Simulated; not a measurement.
System: 1T (CdI2-type) TiSe2 (undistorted form, which takes a superstructure on cooling). Method: r²SCAN-D4 (PAW).

Problem. Predict the interlayer binding energy, layer repeat distance and gap between the layers.

Solution. 
- interlayer binding energy: 17.5 meV/Å²
- layer repeat distance: 6.148 Å
- gap between the layers: 3.108 Å

The program is a code for electronic structure.
